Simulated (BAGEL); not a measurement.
# LiF (SMILES [Li][F]): NEVPT2(8,8)/6-31G(d) (density fitting with qzvpp-jkfit, spherical functions)

What is the vertical singlet–triplet gap of LiF at NEVPT2(8,8)/6-31G* (density fitting with qzvpp-jkfit, spherical functions)? 

The results are computed with BAGEL 1.2.2.

1 further run of the same task is left out (set aside as unsound or not needed).

### 1 The system as given

LiF has 2 atoms, charge 0, and is taken as a singlet. SMILES: `[Li][F]`. The shape is that of a PBE0-D4/def2-TZVP optimisation.

Bond lengths: Li1–F2 1.560 Å.

### 2 The energy at NEVPT2(8,8)/6-31G(d) (density fitting with qzvpp-jkfit, spherical functions)

Input file calc.json:

```json
{ "bagel" : [

{
  "title" : "molecule",
  "basis" : "6-31gs.json",
  "df_basis" : "qzvpp-jkfit",
  "angstrom" : true,
  "geometry" : [
    { "atom" : "Li", "xyz" : [      -0.664430,       0.218370,      -0.344950 ] },
    { "atom" : "F", "xyz" : [       0.664430,      -0.218370,       0.344950 ] }
  ]
},

{
  "title" : "hf"
},

{
  "title" : "casscf",
  "nstate" : 1,
  "nact" : 8,
  "nclosed" : 2,
  "maxiter" : 200,
  "natocc" : true
},

{
  "title" : "nevpt2",
  "nstate" : 1,
  "nact" : 8,
  "nclosed" : 2,
  "maxiter" : 200,
  "natocc" : true,
  "ncore" : 1
},

{
  "title" : "print",
  "file" : "orbitals.molden",
  "orbitals" : true
}

]}
```

The basis set 6-31G* is read from a file made from the Basis Set Exchange's data (not shown).

Launch:

```sh
$ BAGEL_NUM_THREADS=1 BAGEL calc.json > calc.out
```

The program printed:

```text
* using 1 threads per process

  ===============================================================
  ===============================================================

  *** Geometry ***

  { "atom" : "Li", "xyz" : [     -1.255591,      0.412659,     -0.651861 ] },
  { "atom" : "F", "xyz" : [      1.255591,     -0.412659,      0.651861 ] },

  Number of auxiliary basis functions:      128

  Since a DF basis is specified, we compute 2- and 3-index integrals:
    o Being stored without compression. Storage requirement is 0.001 GB

  Number of basis functions:       28
  Number of electrons      :       12

    * METHOD: MOLECULE                             0.01

  *** RHF ***

  === Nuclear Repulsion ===
     9.1607699988

      * DIIS with orbital gradients will be used.

  === RHF iteration (6-31gs.json) ===
      0       -106.75980461          0.05192356           0.00
      1       -106.84769361          0.03977603           0.00
      2       -106.93309520          0.00072151           0.00
      3       -106.93316390          0.00020419           0.00
      4       -106.93316964          0.00003171           0.00
      5       -106.93316984          0.00000563           0.00
      6       -106.93316985          0.00000079           0.00
      7       -106.93316985          0.00000018           0.00
      8       -106.93316985          0.00000007           0.00
      9       -106.93316985          0.00000003           0.00
     10       -106.93316985          0.00000000           0.00
    * SCF iteration converged.

    * Permanent dipole moment:
           (    2.074168,    -0.681691,     1.076839) a.u.

    * METHOD: HF                                   0.03

  ---------------------------
      CASSCF calculation
  ---------------------------

    * nstate   :      1
    * nclosed  :      2
    * nact     :      8
    * nvirt    :     18
  === CASSCF iteration (6-31gs.json) ===

    * Using the second-order algorithm

      0  0      -106.93378121     7.74e-04      0.03

      1  0      -106.96486053     1.33e-02      0.05

      2  0      -107.03238801     8.39e-03      0.04

      3  0      -107.06398042     1.90e-03      0.04

      4  0      -107.06793413     8.58e-04      0.04

      5  0      -107.06801530     2.37e-04      0.04

      6  0      -107.06801774     5.54e-05      0.04

      7  0      -107.06801786     1.38e-05      0.04

      8  0      -107.06801787     3.86e-06      0.04

      9  0      -107.06801787     1.18e-06      0.04

     10  0      -107.06801787     3.85e-07      0.04

     11  0      -107.06801787     1.29e-07      0.04

     12  0      -107.06801787     4.41e-08      0.04

     13  0      -107.06801787     1.53e-08      0.04

     14  0      -107.06801787     5.44e-09      0.04

    * Second-order optimization converged. *

     guess   0:   closed 1111....             open ........

  === FCI iteration ===

      0  0      -106.93162258     1.06e-02      0.00
      1  0      -107.05812065     3.45e-03      0.00
      2  0      -107.06722973     9.85e-04      0.00
      3  0      -107.06795337     2.60e-04      0.00
      4  0      -107.06801460     6.87e-05      0.00
      5  0      -107.06801775     1.39e-05      0.00
      6  0      -107.06801787     1.54e-06      0.00
      7  0      -107.06801787     3.32e-07      0.00
      8  0      -107.06801787     4.92e-08      0.00
      9  0      -107.06801787     6.91e-09      0.00
     10  0      -107.06801787     1.42e-09      0.00
     11  0      -107.06801787     2.79e-10      0.00
     12  0 *    -107.06801787     5.81e-11      0.00

     * ci vector, state   0, <S^2> = -0.0000
       2222....    -0.9824703096
       222.2...     0.0574997705
       22.2.2..     0.0574997705
       2.22..2.     0.0519771621

    * METHOD: CASSCF                               0.61

    * freezing 1 orbital

  === DF-NEVPT2 calculation ===

    * 3-index integral transformation done
    * assembly done

      NEVPT2 correlation energy:   -0.0469847973      0.01

          (+0)     -0.0001490483
          (+0)'    -0.0001351168
          (+1)     -0.0000447439
          (+1)'    -0.0000114496
          (+2)     -0.0000351496
          (-1)     -0.0002171999
          (-1)'    -0.0046775603
          (-2)     -0.0417145289

      NEVPT2 total energy:       -107.1150026707

    * METHOD: NEVPT2                               7.06

    * METHOD: PRINT                                0.00

  ===============================================================
```

Wall time 8.1 s (1 thread of Arm Neoverse V2, shared host); peak memory 0.54 GiB.

### 3 The triplet

Input file nevpt2.json:

```json
{ "bagel": [

{
  "title": "molecule",
  "basis": "6-31gs.json",
  "df_basis": "qzvpp-jkfit",
  "angstrom": true,
  "geometry": [
    { "atom": "Li", "xyz": [   -0.664430,    0.218370,   -0.344950 ] },
    { "atom": "F", "xyz": [    0.664430,   -0.218370,    0.344950 ] }
  ]
},
{ "title": "hf" },
{ "title": "casscf", "nstate": 1, "nact": 8, "nclosed": 2, "nspin": 2, "maxiter": 200, "natocc": true },
{ "title": "nevpt2", "nstate": 1, "nact": 8, "nclosed": 2, "nspin": 2, "maxiter": 200, "natocc": true, "ncore": 1 },
{ "title": "print", "file": "orbitals.molden", "orbitals": true }

]}
```

The basis set 6-31G* is read from a file made from the Basis Set Exchange's data (not shown).

Launch:

```sh
$ BAGEL_NUM_THREADS=1 BAGEL nevpt2.json > nevpt2.out
```

The program printed:

```text
* using 1 threads per process

  ===============================================================
  ===============================================================

  *** Geometry ***

  { "atom" : "Li", "xyz" : [     -1.255591,      0.412659,     -0.651861 ] },
  { "atom" : "F", "xyz" : [      1.255591,     -0.412659,      0.651861 ] },

  Number of auxiliary basis functions:      128

  Since a DF basis is specified, we compute 2- and 3-index integrals:
    o Being stored without compression. Storage requirement is 0.001 GB

  Number of basis functions:       28
  Number of electrons      :       12

    * METHOD: MOLECULE                             0.02

  *** RHF ***

  === Nuclear Repulsion ===
     9.1607699988

      * DIIS with orbital gradients will be used.

  === RHF iteration (6-31gs.json) ===
      0       -106.75980461          0.05192356           0.00
      1       -106.84769361          0.03977603           0.00
      2       -106.93309520          0.00072151           0.00
      3       -106.93316390          0.00020419           0.00
      4       -106.93316964          0.00003171           0.00
      5       -106.93316984          0.00000563           0.00
      6       -106.93316985          0.00000079           0.00
      7       -106.93316985          0.00000018           0.00
      8       -106.93316985          0.00000007           0.00
      9       -106.93316985          0.00000003           0.00
     10       -106.93316985          0.00000000           0.00
    * SCF iteration converged.

    * Permanent dipole moment:
           (    2.074168,    -0.681691,     1.076839) a.u.

    * METHOD: HF                                   0.03

  ---------------------------
      CASSCF calculation
  ---------------------------

    * nstate   :      1
    * nclosed  :      2
    * nact     :      8
    * nvirt    :     18
  === CASSCF iteration (6-31gs.json) ===

    * Using the second-order algorithm

      0  0      -106.65828745     9.75e-02      0.02

      1  0      -106.76250771     6.24e-03      0.04

      2  0      -106.77023430     2.80e-03      0.04

      3  0      -106.79864827     3.68e-03      0.03

      4  0      -106.81354116     1.46e-03      0.03

      5  0      -106.81711846     9.14e-04      0.04

      6  0      -106.81814559     6.48e-04      0.03

      7  0      -106.81863210     4.74e-04      0.03

      8  0      -106.81889845     3.62e-04      0.03

      9  0      -106.81905888     2.87e-04      0.03

     10  0      -106.81916351     2.37e-04      0.03

     11  0      -106.81923640     2.01e-04      0.03

     12  0      -106.81929004     1.74e-04      0.03

     13  0      -106.81933136     1.55e-04      0.03
[... 165 lines of this table left out ...]
     96  0      -106.82966008     2.65e-08      0.04

     97  0      -106.82966008     2.17e-08      0.04

     98  0      -106.82966008     1.80e-08      0.03

     99  0      -106.82966008     1.50e-08      0.03

    100  0      -106.82966008     1.24e-08      0.03

    101  0      -106.82966008     1.03e-08      0.03

    102  0      -106.82966008     8.56e-09      0.03

    * Second-order optimization converged. *

     guess   0:   closed 111.....             open ...11...

  === FCI iteration ===

      0  0      -106.76303705     9.39e-03      0.00
      1  0      -106.82698470     2.19e-03      0.00
      2  0      -106.82951884     4.69e-04      0.00
      3  0      -106.82965716     6.55e-05      0.00
      4  0      -106.82965999     1.36e-05      0.00
      5  0      -106.82966007     2.21e-06      0.00
      6  0      -106.82966008     4.88e-07      0.00
      7  0      -106.82966008     8.63e-08      0.00
      8  0      -106.82966008     2.49e-08      0.00
      9  0      -106.82966008     5.23e-09      0.00
     10  0      -106.82966008     1.36e-09      0.00
     11  0      -106.82966008     2.46e-10      0.00
     12  0 *    -106.82966008     4.78e-11      0.00

     * ci vector, state   0, <S^2> = 2.0000
       222aa...     0.9915175702
       22.aa2..    -0.0512027179

    * METHOD: CASSCF                               4.08

    * freezing 1 orbital

  === DF-NEVPT2 calculation ===

    * 3-index integral transformation done
    * assembly done

      NEVPT2 correlation energy:   -0.0605716218      0.01

          (+0)     -0.0000960975
          (+0)'    -0.0001366867
          (+1)     -0.0000437803
          (+1)'    -0.0000127761
          (+2)     -0.0000463867
          (-1)     -0.0002746102
          (-1)'    -0.0318416908
          (-2)     -0.0281195935

      NEVPT2 total energy:       -106.8902316979

    * METHOD: NEVPT2                               6.33

    * METHOD: PRINT                                0.00

  ===============================================================
```

It took 11 s on 1 thread of Arm Neoverse V2, shared host; peak memory 0.51 GiB.

### 4 What came out

At NEVPT2(8,8)/6-31G* (density fitting with qzvpp-jkfit, spherical functions), 1 core orbital frozen:

| quantity | value |
| --- | --- |
| singlet: total energy | -107.11500 Eh |
| triplet: total energy | -106.89023 Eh |
| vertical energy of the triplet above the singlet | 6.116 eV |

In words: At this shape the triplet lies 6.12 eV (141 kcal/mol) above the singlet.
